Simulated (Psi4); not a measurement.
# [NH3]+ (SMILES [NH3+]) at UB3PW91/cc-pV(D+d)Z (density fitting)

What is the electrostatic solvation energy at fixed shape (ddPCM, acetonitrile) of [NH3]+ at UB3PW91/cc-pV(D+d)Z (density fitting)? 

The calculation is run with Psi4 1.11.

6 further runs of the same task are left out: 6 set aside as unsound or not needed.

### 1 The system as given

[NH3]+ has 4 atoms, charge +1, and is taken as a doublet. As SMILES, `[NH3+]`. The shape is that of a GFN2-xTB optimisation.

Bond lengths: N1–H2 1.028 Å, N1–H3 1.028 Å, N1–H4 1.028 Å. Angles: H2–N1–H3 120.0°, H2–N1–H4 120.0°, H3–N1–H4 120.0°.

### 2 A single-point energy at UB3PW91/cc-pV(D+d)Z (density fitting)

input.in

```
memory 1600 mb

molecule {
  1 2
  N      0.000140    -0.000820    -0.000330
  H      0.510700    -0.238750     0.859300
  H     -0.995460    -0.239520    -0.089810
  H      0.484620     0.479080    -0.769160
  units angstrom
  symmetry c1
}

set {
  reference uks
  scf_type disk_df
}

e, wfn = energy("b3pw91/cc-pV(D+d)Z", return_wfn=True)
```

Started as:

```bash
psi4 input.in input.out -n 1
```

input.out:

```text
[...]
  Running in c1 symmetry.
[...]
  Nuclear repulsion =   11.704920460444230
[...]
  Multiplicity = 2
[...]
  Nalpha       = 5
  Nbeta        = 4
[...]
    Number of basis functions: 29
[...]
   @DF-UKS iter   1:   -56.14918523281770   -2.82386e-03   7.98775e-03 ADIIS/DIIS
[...]
   @DF-UKS iter   6:   -56.17221139647958   -1.16538e-07   5.86734e-07 DIIS
[...]
   @S^2 Observed:                7.538770539E-01
[...]
    Orbital Energies [Eh]
    ---------------------
    Alpha Occupied:
       1A    -14.767038     2A     -1.269964     3A     -0.875070
       4A     -0.875001     5A     -0.717304
    Alpha Virtual:
       6A     -0.226095     7A     -0.137170     8A     -0.137148
       9A      0.202402    10A      0.204355    11A      0.204491
      12A      0.326709    13A      0.466626    14A      0.466639
      15A      0.753496    16A      0.753587    17A      0.791198
      18A      1.050595    19A      1.323880    20A      1.324032
      21A      1.327374    22A      1.505502    23A      1.818037
      24A      1.818240    25A      1.840510    26A      1.840709
[...]
  @DF-UKS Final Energy:   -56.17221139647958
   => Energetics <=
    Nuclear Repulsion Energy =             11.7049204604442298
    One-Electron Energy =                 -95.1405831020772723
    Two-Electron Energy =                  33.4676254394470050
    DFT Exchange-Correlation Energy =      -6.2041741942935449
    Empirical Dispersion Energy =           0.0000000000000000
    VV10 Nonlocal Energy =                  0.0000000000000000
    Total Energy =                        -56.1722113964795824
[...]
 Multipole Moments:
 ------------------------------------------------------------------------------------
     Multipole            Electronic (a.u.)      Nuclear  (a.u.)        Total (a.u.)
 ------------------------------------------------------------------------------------
 L = 1.  Multiply by 2.5417464519 to convert [e a0] to [Debye]
 Dipole X            :          0.0001316           -0.0004319           -0.0003002
 Dipole Y            :         -0.0009547            0.0025217            0.0015670
 Dipole Z            :         -0.0003527            0.0010179            0.0006652
 Magnitude           :                                                    0.0017286
[...]
```

Wall time 3 s (1 thread of Intel Xeon 6975P-C (Granite Rapids), shared host); peak memory 0.29 GiB.

### 3 The energy at UB3PW91/cc-pV(D+d)Z (density fitting, ddPCM acetonitrile)

input.in

```
memory 1600 mb

molecule m {
  1 2
  N
  H 1 1.027738
  H 1 1.027718 2 120.02048
  H 1 1.027679 3 120.00147 2 -179.77124
  symmetry c1
}

set globals {
  reference     uks
  scf_type      disk_df
  ddx           true
  ddx_model     pcm
  ddx_solvent   acetonitrile
  ddx_radii_set uff
}

energy("b3pw91/cc-pV(D+d)Z")
```

Started as:

```bash
psi4 -i input.in -o input.out -n 1
```

input.out:

```text
[...]
  Running in c1 symmetry.
[...]
  Nuclear repulsion =   11.704921003285136
[...]
  Multiplicity = 2
[...]
  Nalpha       = 5
  Nbeta        = 4
[...]
    Number of basis functions: 29
[...]
   @DF-UKS iter   1:   -56.26549356657473   -1.19137e-01   8.00625e-03 DIIS/ADIIS
[...]
   @DF-UKS iter   6:   -56.28876398820301   -1.19886e-07   6.10626e-07 DIIS
[...]
   @S^2 Observed:                7.538968665E-01
[...]
    Orbital Energies [Eh]
    ---------------------
    Alpha Occupied:
       1A    -14.533538     2A     -1.036073     3A     -0.641284
       4A     -0.641211     5A     -0.483591
    Alpha Virtual:
       6A      0.004480     7A      0.090213     8A      0.090681
       9A      0.434375    10A      0.436628    11A      0.437106
      12A      0.560254    13A      0.696718    14A      0.696740
      15A      0.987124    16A      0.987762    17A      1.022421
      18A      1.284554    19A      1.559118    20A      1.559741
      21A      1.560779    22A      1.738624    23A      2.051216
      24A      2.051579    25A      2.073813    26A      2.074540
[...]
  @DF-UKS Final Energy:   -56.28876398820301
   => Energetics <=
    Nuclear Repulsion Energy =             11.7049210032851363
    One-Electron Energy =                 -95.1343844886596912
    Two-Electron Energy =                  33.4609727550013503
    DFT Exchange-Correlation Energy =      -6.2037122726493861
    Empirical Dispersion Energy =           0.0000000000000000
    VV10 Nonlocal Energy =                  0.0000000000000000
    DD Solvation Energy =                 -0.1165609851804235
    Total Energy =                        -56.2887639882030086
[...]
 Multipole Moments:
 ------------------------------------------------------------------------------------
     Multipole            Electronic (a.u.)      Nuclear  (a.u.)        Total (a.u.)
 ------------------------------------------------------------------------------------
 L = 1.  Multiply by 2.5417464519 to convert [e a0] to [Debye]
 Dipole X            :         -0.0009517            0.0027402            0.0017886
 Dipole Y            :          0.0001677           -0.0002647           -0.0000969
 Dipole Z            :         -0.0005703            0.0000529           -0.0005174
 Magnitude           :                                                    0.0018644
[...]
```

Wall time 4.5 s (1 thread of Intel Xeon 6975P-C (Granite Rapids), shared host); peak memory 0.31 GiB.

### 4 What came out

At UB3PW91/cc-pV(D+d)Z (density fitting):

| quantity | value |
| --- | --- |
| gas phase: total energy | -56.17221 Eh |
| gas phase: HOMO energy (highest over α and β) | -19.52 eV |
| gas phase: LUMO energy (lowest over α and β) | -13.04 eV |
| gas phase: ⟨S²⟩ | 0.754 |
| ddPCM, acetonitrile: total energy | -56.28876 Eh |
| ddPCM, acetonitrile: HOMO energy (highest over α and β) | -13.16 eV |
| ddPCM, acetonitrile: LUMO energy (lowest over α and β) | -6.67 eV |
| ddPCM, acetonitrile: solvent term in the energy | -306.0 kJ/mol |
| ddPCM, acetonitrile: ⟨S²⟩ | 0.754 |
| energy change from gas to solvent at fixed shape | -3.172 eV |

What this shows: The solvent model (ddPCM, acetonitrile) lowers the energy by 3.17 eV (−73 kcal/mol) at the same shape. It holds the electrostatic part alone, without cavity or dispersion terms.
